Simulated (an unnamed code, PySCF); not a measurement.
System: 1,1,1-trifluoroethane, C2H3F3, net charge 0, singlet state. SMILES: CC(F)(F)F
Geometry: optimised at B3LYP-D3(BJ)/def2-TZVP (unnamed code).


Wanted: enthalpy of formation at 298 K (from the atomisation energy, B3LYP-D3(BJ)/def2-TZVP harmonic zero-point and thermal terms from PySCF, and the atoms' enthalpies of formation in the G2/97 table; no spin-orbit terms, and no core term in the frozen-core levels), in kJ/mol. Cores are frozen in the correlated levels unless marked. Open shells are spin-unrestricted. Spin-orbit coupling is left out. No relativistic terms. The coupled-cluster limit lacks core correlation, which all-electron functionals hold. Basis-set limits of correlation are two-point, X^-3; Hartree-Fock from the larger set (for Q and 5 zeta extrapolated as (X+1)exp(-9√X)). [CCSD(T)-MP2]/basis is that difference in the basis named.

```
level                                                                 program  enthalpy of formation at 298 K (kJ/mol)
-------------------------------------------------------------  --------------  ---------------------------------------
HF/aug-cc-pVQZ                                                        unnamed                                    147.7
HF/CBS(cc-pVQZ,cc-pV5Z)                                               unnamed                                    148.0
PBE-D3(BJ)/def2-TZVPD                                         unnamed + dftd3                                   -862.1
PBE-D4/def2-TZVPD                                             unnamed + dftd4                                   -862.1
r2SCAN/def2-TZVPD                                                     unnamed                                   -769.6
PBE0/def2-TZVP                                                        unnamed                                   -760.2
BHLYP-D3(BJ)/def2-TZVPD                                       unnamed + dftd3                                   -604.0
LC-wPBE-D4/def2-TZVPD                                         unnamed + dftd4                                   -785.5
wB97X-V/def2-TZVPD                                                    unnamed                                   -760.9
MP2/STO-3G                                                            unnamed                                   -345.2
MP2/cc-pVDZ                                                           unnamed                                   -591.0
RI-MP2/aug-cc-pVTZ                                                    unnamed                                   -796.6
RI-MP2/CBS(aug-cc-pVTZ,aug-cc-pVQZ)                                   unnamed                                   -860.8
SCS-MP2/cc-pVTZ                                                       unnamed                                   -717.2
SCS-MP2/cc-pVQZ                                                       unnamed                                   -768.5
CCSD/6-31G                                                            unnamed                                   -172.9
CCSD(T)/6-31G                                                         unnamed                                   -195.8
CCSD(T)/cc-pVDZ                                                       unnamed                                   -501.1
CCSD(T)/aug-cc-pVQZ                                                   unnamed                                   -732.7
RI-MP2/CBS(aug-cc-pVTZ,aug-cc-pVQZ)+[CCSD(T)-MP2]/aug-cc-pVTZ         unnamed                                   -760.0
CCSD(T)/CBS(cc-pVQZ,cc-pV5Z)                                          unnamed                                   -753.1
```
